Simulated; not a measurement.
Species: C2H2Cl, charge 0, multiplicity 2. SMILES: [H]/[C]=C\Cl
Geometry from a B3LYP-D3(BJ)/def2-TZVP optimisation:
```xyz
5

C      1.7016    -0.2584     0.0228
C      0.6654     0.5164     0.0131
Cl    -0.9934    -0.1090    -0.0151
H      1.9960    -1.2918     0.0201
H      0.6906     1.5972     0.0208
```
Charge 0, spin multiplicity 2.

Wanted: enthalpy of formation at 298 K, in kcal/mol. Terms: UHF or UKS for open shells; no dispersion term unless named; non-relativistic; spin-orbit terms left out. Ab initio and DFT rows: single points at B3LYP-D3(BJ) geometries, with unscaled harmonic terms from B3LYP/6-31G* at its own minima, enthalpies of formation by atomisation with measured atoms.

| species | coefficient | E at B3LYP/STO-3G, Eh | E at B3LYP/def2-TZVPD, Eh | H(298 K) - E, kcal/mol |
|---|---|---|---|---|
| [H]/[C]=C\Cl | +1 | -531.51465 | -537.56443 | 21.07 |
| C atom | -2 | -37.35240 | -37.85953 | - |
| Cl atom | -1 | -455.11819 | -460.16775 | - |
| H atom | -2 | -0.46753 | -0.50215 | - |

The atoms take no thermal term, since their enthalpies of formation at 0 K are used: the result is the sum of coefficient times E, plus the molecule's thermal term, plus number times (enthalpy of formation minus H(298) - H(0)) over the atoms. Measured values of the atoms (G2/97 table in ASE), kcal/mol:

```
atom  number  enthalpy of formation of the gas at 0 K  H(298) - H(0) of the element's standard state
----  ------  ---------------------------------------  ---------------------------------------------
C          2                                   169.98                                           0.25
Cl         1                                    28.59                                           1.10
H          2                                    51.63                                           1.01
```

 1 Eh = 627.5095 kcal/mol.

Problem. Compute it at each level from the table.

Solution. 
- B3LYP/STO-3G: the sum of coefficient times E is -0.75660 Eh, or -474.77 kcal/mol; the thermal terms add 21.07; the atoms' measured terms add 468.19. Result: 14.5 kcal/mol.
- B3LYP/def2-TZVPD: the sum of coefficient times E is -0.67332 Eh, or -422.51 kcal/mol; the thermal terms add 21.07; the atoms' measured terms add 468.19. Result: 66.7 kcal/mol.
